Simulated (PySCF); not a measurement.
Compound: C4H11FN (charge +1).
SMILES: `CC[C@H](F)C[NH3+]`

Torsions of this conformer, `[CH3:1][CH2:2][C@H:3]([F:4])[CH2:5][NH3+:6]`: C1–C2–C3–F4 56°, C2–C3–C5–N6 168°.

The closed-shell ground state was solved at several levels (PySCF, density fitting, gas phase, non-relativistic). Geometry: PBE0-D3(BJ)/def2-SVP, one conformer, isolated ion.

```
       level  basis functions  HOMO (eV)  LUMO (eV)  gap (eV)
B3LYP/6-31G*              106     -13.14      -4.46      8.68
 B3LYP/pcJ-0              111     -13.35      -4.20      9.15
```

Estimate the row for B3LYP/def2-TZVP, a basis of 252 functions; the other rows only guide the guess.

HOMO -13.26 eV, LUMO -5.20 eV, gap 8.06 eV.

Over all these levels, which gives the widest orbital gap and which the narrowest?

B3LYP/pcJ-0 has the widest, 9.15 eV, and B3LYP/def2-TZVP the narrowest, 8.06 eV. From the narrowest to the widest the HOMO moves by -0.09 eV and the LUMO by +1.00 eV.

How much does the basis alone move the frontier levels among the 3 B3LYP rows (the withheld one included)?

The HOMO by 0.21 eV and the LUMO by 1.00 eV. By rising basis size (HOMO, LUMO in eV): 6-31G* -13.14, -4.46; pcJ-0 -13.35, -4.20; def2-TZVP -13.26, -5.20.

Wall times with 17 atoms in the input: B3LYP/pcJ-0 indirect spin-spin coupling, 15 s; B3LYP/6-31G* indirect spin-spin coupling, 15 s; B3LYP/def2-TZVP indirect spin-spin coupling, 52 s. They ran on one thread (processor not recorded). Each time covers all that its run computed.
